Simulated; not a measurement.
Job for the program: U-B3LYP/cc-pVTZ on C2, a point of a bond scan (R = 1.684 Å).

Input:
```yaml
crystal:
  periodic: [false, false, false]
  atoms:
    - {symbol: C, position_ang: [-0.00000000, -0.00000000, -0.62354277]}
    - {symbol: C, position_ang: [0.00000000, 0.00000000, 1.06002271]}
basis:
  gaussian:
    orbitals: cc-pVTZ
hamiltonian:
  xc: {name: B3LYP}
magnetization: {spin_polarized: true, initial_magnetization: 0}
```

It printed:

```
WARN dft: RAYON_NUM_THREADS=1 ignored (pool sized by the plan → 1); use --threads N
Functional definition: B3LYP
integrals: 0.01 GiB planned
328 factors; their error is unknown
mean field: 0.12 GiB planned
mean field evaluation 1: about -2063.3665 eV, gradient 7.3e0 eV
mean field evaluation 2: about -2063.5925 eV, gradient 3.8e0 eV
mean field evaluation 4: about -2063.6726 eV, gradient 7.0e-2 eV
mean field evaluation 8: about -2063.6660 eV, gradient 9.3e-4 eV
mean field evaluation 16: about -2063.7956 eV, gradient 8.6e-1 eV
mean field evaluation 32: about -2064.3912 eV, gradient 8.6e-1 eV
mean field evaluation 64: about -2064.3430 eV, gradient 2.0e0 eV
mean field evaluation 96: about -2064.3730 eV, gradient 4.3e-1 eV
mean field -2064.45468723 eV, -75.8673104180 hartree, gradient 2.6e-6 eV, S^2 1.003455; 8 other end points of the search recorded, 0 dependent functions left out
reference -2064.45488992 eV, -75.8673178667 hartree; 6, 6 occupied and 54, 54 virtual orbitals, 328 factors
Total energy: -2064.45488992 eV, -75.8673178667 hartree
```

The run converged. Its determinant has ⟨S²⟩ = 1.00, a mixture of spin states.

Cost: about 1.8 core-seconds (a rough figure).
